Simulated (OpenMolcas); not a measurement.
**A workflow on NClO (SMILES O=NCl)**

Aim: a series of 9 runs (HF/ANO-S-MB, CASSCF(4,4)/ANO-S-VDZ, DMRG(4,4)/ANO-S-VDZ) of NClO. The setting varied is the bond dimension. 

The calculation is run with OpenMolcas 26.06.

### Step 1. The system as given

The species is NClO (3 atoms), meant as a singlet with charge 0. SMILES: `O=NCl`. The shape is that of a GFN2-xTB optimisation.

Bond lengths: O1–N2 1.163 Å, N2–Cl3 1.793 Å. Angles: O1–N2–Cl3 115.6°.

### Step 2. A single-point energy at HF/ANO-S-MB (run 1)

step1.input reads:

```
* ClNO Hartree-Fock
>>> EXPORT MOLCAS_PRINT=2
&GATEWAY
Coord
3
bohr
O      1.88112787    -0.61612631     0.96876810
N      0.01107380    -1.04197609    -0.10595694
Cl    -1.89220167     1.65812129    -0.86281115
Basis=ANO-S-MB
Group=NoSym
&SEWARD
&SCF
PrOrbitals=1 1
```

Launch:

```bash
$ export MOLCAS_MEM=1860
$ pymolcas step1.input > step1.log
```

What it wrote:

```text
--- Start Module: gateway ---
[...]
--- Stop Module: gateway /rc=_RC_ALL_IS_WELL_ ---
--- Start Module: seward ---
[...]
      Basis functions           19
--- Stop Module: seward /rc=_RC_ALL_IS_WELL_ ---
--- Start Module: scf ---
[...]
       Convergence after  13 Iterations
[...]
::    Total SCF energy                               -588.4665961762
[...]
      Total spin, S                                     0.0000000000
[...]
      Total electronic charge=   32.000000
      Total            charge=   -0.000000
[...]
      Dipole Moment (debye):
      Origin of the operator (angstrom)=   -0.2926    0.2732   -0.1316
                   X= -1.8001E-01               Y=  3.3834E-01               Z= -6.2661E-02           Total=  3.8833E-01
      Quadrupole Moment (debye*angstrom):
[...]
--- Stop Module: scf /rc=_RC_ALL_IS_WELL_ ---
[...]
```

Run time: 1.8 s. Hardware: 1 thread of Intel Xeon Platinum 8488C (Sapphire Rapids), shared host; peak memory 0.37 GiB.

### Step 3. A single-point energy at CASSCF(4,4)/ANO-S-VDZ (run 2)

step2.input reads:

```
>>> EXPORT MOLCAS_PRINT=2

&GATEWAY
 Coord
 3
 bohr
 O      1.88112787    -0.61612631     0.96876810
 N      0.01107380    -1.04197609    -0.10595694
 Cl    -1.89220167     1.65812129    -0.86281115
 Basis = ANO-S-MB
 Group = NoSym

&SEWARD

&RASSCF
 FileOrb = $CurrDir/step1.ScfOrb
 Alter = 3
 1 12 15
 1 13 16
 1 18 19
 Spin = 1
 Nactel = 4 0 0
 Inactive = 14
 Ras2 = 4
 OrbListing = Nothing
>>> COPY $Project.RunFile RUNFIL1
>>> COPY $Project.RasOrb INPORB

&GATEWAY
 Coord
 3
 bohr
 O      1.88112787    -0.61612631     0.96876810
 N      0.01107380    -1.04197609    -0.10595694
 Cl    -1.89220167     1.65812129    -0.86281115
 Basis = ANO-S-VDZ
 Group = NoSym

&SEWARD
>>> COPY $Project.RunFile RUNFIL2

&EXPBAS

&RASSCF
 FileOrb = $Project.ExpOrb
 Spin = 1
 Nactel = 4 0 0
 Inactive = 14
 Ras2 = 4
 OrbListing = Nothing
 OrbAppear = Compact
```

Launch:

```bash
$ export MOLCAS_MEM=1860
$ pymolcas step2.input > step2.log
```

What it wrote:

```text
--- Start Module: gateway ---
[...]
--- Stop Module: gateway /rc=_RC_ALL_IS_WELL_ ---
[...]
      Basis functions           19
[...]
      Number of active orbitals                  4
[...]
      Spin quantum number                      0.0
[...]
      Active orbitals                            4
[...]
      Number of CSFs                            20
[...]
      Number of root(s) required                 1
[...]
      Convergence after 13 iterations
[...]
      printout of CI-coefficients larger than  0.05 for root  1
      energy=    -588.547257
      conf/sym  1111     Coeff  Weight
             1  2200  -0.97096 0.94277
             6  2020   0.19955 0.03982
            10  udud   0.08145 0.00663
            14  0202   0.06148 0.00378
            15  uudd   0.07730 0.00597
      Natural orbitals and occupation numbers for root  1
      sym 1:   1.978291   1.905940   0.093872   0.021897
      ************************************************************************************************************************
      *                                                    Final results                                                     *
[...]
::    RASSCF root number  1 Total energy:   -588.54725664
[...]
      Basis functions           31
[...]
--- Start Module: expbas ---
[...]
--- Stop Module: expbas /rc=_RC_ALL_IS_WELL_ ---
--- Start Module: rasscf ---
[...]
      Convergence after 15 iterations
[...]
      Natural orbitals and occupation numbers for root  1
      sym 1:   1.973360   1.907286   0.092668   0.026685
      ************************************************************************************************************************
      *                                                    Final results                                                     *
[...]
::    RASSCF root number  1 Total energy:   -588.71498519
[...]
      Total electronic charge=   32.000000
      Total            charge=   -0.000000
[...]
      Dipole Moment (debye):
      Origin of the operator (angstrom)=   -0.2926    0.2732   -0.1316
                   X=  6.9783E-01               Y= -4.8007E-01               Z=  3.3233E-01           Total=  9.0988E-01
      Quadrupole Moment (debye*angstrom):
[...]
--- Stop Module: rasscf /rc=_RC_ALL_IS_WELL_ ---
[...]
```

Wall time 4.2 s (1 thread of Intel Xeon Platinum 8488C (Sapphire Rapids), shared host); peak memory 0.37 GiB.

Runs 3 to 6 aren't shown in full; the table further down has their settings and results.

### Step 4. A single-point energy at DMRG(4,4)/ANO-S-VDZ (bond dimension 32) (run 7)

step7.inp reads:

```
* ClNO DMRG-SCF

&GATEWAY
  Coord
  3
  bohr
  O      1.88112787    -0.61612631     0.96876810
  N      0.01107380    -1.04197609    -0.10595694
  Cl    -1.89220167     1.65812129    -0.86281115
  Basis
  ANO-S-VDZ
  Group
  NoSym

&SEWARD

&RASSCF
  FileOrb
  $CurrDir/step2.RasOrb
  Spin
  1
  Nactel
  4 0 0
  Inactive
  14
  Ras2
  4
  OrbListing
  Nothing
  OrbAppear
  Compact
  DMRG
  RGInput
  nsweeps = 6
  max_bond_dimension = 32
  EndRG
```

Launch:

```bash
$ export MOLCAS_MEM=1860
$ pymolcas step7.inp > step7.log
```

What it wrote:

```text
--- Start Module: gateway ---
[...]
--- Stop Module: gateway /rc=_RC_ALL_IS_WELL_ ---
--- Start Module: seward ---
[...]
      Basis functions           31
--- Stop Module: seward /rc=_RC_ALL_IS_WELL_ ---
--- Start Module: rasscf ---
[...]
      Number of active orbitals                  4
[...]
      Spin quantum number                      0.0
[...]
      Active orbitals                            4
[...]
      Jacobi-Davidson threshold                   0.100E-10
[...]
      Number of root(s) required                 1
[...]
      Convergence after  4 iterations
[...]
      Natural orbitals and occupation numbers for root  1
      sym 1:   1.973360   1.907286   0.092668   0.026686
      ************************************************************************************************************************
      *                                                    Final results                                                     *
[...]
::    RASSCF root number  1 Total energy:   -588.71498519
[...]
      Total electronic charge=   32.000000
      Total            charge=   -0.000000
[...]
      Dipole Moment (debye):
      Origin of the operator (angstrom)=   -0.2926    0.2732   -0.1316
                   X=  6.9783E-01               Y= -4.8009E-01               Z=  3.3233E-01           Total=  9.0989E-01
      Quadrupole Moment (debye*angstrom):
[...]
--- Stop Module: rasscf /rc=_RC_ALL_IS_WELL_ ---
[...]
```

Wall time 2.5 s (1 thread of Intel Xeon Platinum 8488C (Sapphire Rapids), shared host); peak memory 0.37 GiB.

Run 8 isn't shown in full; the table further down has it.

### Step 5. A single-point energy at DMRG(4,4)/ANO-S-VDZ (bond dimension 128) (run 9)

step9.inp reads:

```
&GATEWAY
Coord
3
bohr
O      1.88112787    -0.61612631     0.96876810
N      0.01107380    -1.04197609    -0.10595694
Cl    -1.89220167     1.65812129    -0.86281115
Basis=ANO-S-VDZ
Group=NoSym
&SEWARD
&RASSCF
FileOrb=$CurrDir/step2.RasOrb
Spin=1
Nactel=4 0 0
Inactive=14
Ras2=4
OrbListing=Nothing
OrbAppear=Compact
DMRG
RGInput
nsweeps = 6
max_bond_dimension = 128
EndRG
```

Launch:

```bash
$ export MOLCAS_MEM=1860
$ pymolcas step9.inp > step9.log
```

What it wrote:

```text
--- Start Module: gateway ---
[...]
--- Stop Module: gateway /rc=_RC_ALL_IS_WELL_ ---
--- Start Module: seward ---
[...]
      Basis functions           31
--- Stop Module: seward /rc=_RC_ALL_IS_WELL_ ---
--- Start Module: rasscf ---
[...]
      Number of active orbitals                  4
[...]
      Spin quantum number                      0.0
[...]
      Active orbitals                            4
[...]
      Jacobi-Davidson threshold                   0.100E-10
[...]
      Number of root(s) required                 1
[...]
      Convergence after  4 iterations
[...]
      Natural orbitals and occupation numbers for root  1
      sym 1:   1.973360   1.907286   0.092668   0.026686
      ************************************************************************************************************************
      *                                                    Final results                                                     *
[...]
::    RASSCF root number  1 Total energy:   -588.71498519
[...]
      Total electronic charge=   32.000000
      Total            charge=   -0.000000
[...]
      Dipole Moment (debye):
      Origin of the operator (angstrom)=   -0.2926    0.2732   -0.1316
                   X=  6.9783E-01               Y= -4.8009E-01               Z=  3.3233E-01           Total=  9.0989E-01
      Quadrupole Moment (debye*angstrom):
[...]
--- Stop Module: rasscf /rc=_RC_ALL_IS_WELL_ ---
[...]
```

It took 2.5 s on 1 thread of Intel Xeon Platinum 8488C (Sapphire Rapids), shared host; peak memory 0.37 GiB.

### Step 6. All runs side by side

| run | level | bond dimension | active rule | energy (Eh) | dipole moment (D) of the reference | wall time |
| --- | --- | --- | --- | --- | --- | --- |
| 1 | HF/ANO-S-MB | – | – | -588.466596 | 0.39 | 1.8 s |
| 2 | CASSCF(4,4)/ANO-S-VDZ | – | bond pair | -588.714985 | 0.91 | 4.2 s |
| 3 | DMRG(4,4)/ANO-S-VDZ (bond dimension 2) | 2 | bond pair | -588.685581 | 0.86 | 9.6 s |
| 4 | DMRG(4,4)/ANO-S-VDZ (bond dimension 4) | 4 | bond pair | -588.712000 | 0.90 | 4.2 s |
| 5 | DMRG(4,4)/ANO-S-VDZ (bond dimension 8) | 8 | bond pair | -588.714984 | 0.91 | 2.8 s |
| 6 | DMRG(4,4)/ANO-S-VDZ (bond dimension 16) | 16 | bond pair | -588.714985 | 0.91 | 2.5 s |
| 7 | DMRG(4,4)/ANO-S-VDZ (bond dimension 32) | 32 | bond pair | -588.714985 | 0.91 | 2.5 s |
| 8 | DMRG(4,4)/ANO-S-VDZ (bond dimension 64) | 64 | bond pair | -588.714985 | 0.91 | 2.5 s |
| 9 | DMRG(4,4)/ANO-S-VDZ (bond dimension 128) | 128 | bond pair | -588.714985 | 0.91 | 2.5 s |

Convergence of the total energy of singlet NClO with the bond dimension, against the last point:

| bond dimension | from the last (mEh) | wall time |
| --- | --- | --- |
| 2 | +29.404 | 9.6 s |
| 4 | +2.985 | 4.2 s |
| 8 | +0.001 | 2.8 s |
| 16 | +0.000 | 2.5 s |
| 32 | +0.000 | 2.5 s |
| 64 | +0.000 | 2.5 s |
| 128 | +0.000 | 2.5 s |

Convergence of the dipole moment (CASSCF density) of singlet NClO with the bond dimension, against the last point:

| bond dimension | from the last (D) | wall time |
| --- | --- | --- |
| 2 | -0.0535 | 9.6 s |
| 4 | -0.0071 | 4.2 s |
| 8 | +0.0007 | 2.8 s |
| 16 | +0.0000 | 2.5 s |
| 32 | +0.0000 | 2.5 s |
| 64 | +0.0000 | 2.5 s |
| 128 | +0.0000 | 2.5 s |

### Step 7. Results

```
                                                  quantity          value
                  run 9, DMRG(4,4)/ANO-S-VDZ: total energy  -588.71499 Eh
run 9, DMRG(4,4)/ANO-S-VDZ: dipole moment (CASSCF density)         0.91 D
```

What this shows: For the total energy of singlet NClO to stay within 10 mEh of the last point, 4 is the first point of the series from which all later ones do (4.2 s against 2.5 s). For the total energy of singlet NClO to stay within 2 mEh of the last point, 8 is the first point of the series from which all later ones do (2.8 s against 2.5 s). For the dipole moment (CASSCF density) of singlet NClO to stay within 0.05 D of the last point, 4 is the first point of the series from which all later ones do (4.2 s against 2.5 s). For the dipole moment (CASSCF density) of singlet NClO to stay within 0.01 D of the last point, 4 is the first point of the series from which all later ones do (4.2 s against 2.5 s). In run 1 the basis is minimal, so the values are rough. All runs together took 33 s, the longest 9.6 s.
